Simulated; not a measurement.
Basis-set extrapolation for C₄H₇Cl (`CC(C)=CCl`) (PBE0-D4/def2-TZVP geometry, frozen core). Multiplicity 1, RHF reference.

```tsv
	def2-TZVPP	def2-QZVPP
HF	-615.101294	-615.121218
MP2 correlation	-0.866551	-0.928531
CCSD(T) correlation	-0.958119	not run
```

Energies in hartree. Use E(X) = E(∞) + A·exp(−7.88·√X) for Hartree–Fock and E(X) = E(∞) + B·X^(−2.97) for correlation, with X = 3 and 4, and add CCSD(T) minus MP2 of the smaller set to the MP2 limit.

Question: What is the CCSD(T) energy at the basis-set limit?

Answer: HF limit: -615.121218 + (-0.019924) × 0.13774 = -615.12396. MP2 limit: -0.928531 + (-0.061980) × 0.74074 = -0.97444. Higher-order term: -0.958119 − (-0.866551) = -0.09157. Total: -616.18997 hartree, 342.8 kJ/mol below CCSD(T)/def2-TZVPP.

Wall times of runs on this molecule (12 atoms): PBE0-D4/def2-TZVPP single point, 3.1 s; CCSD(T)/def2-TZVPP single point, 2.8 min. They ran on 4 threads of Arm Neoverse V2. The hosts were shared, so the times are rough. The program was a development build.
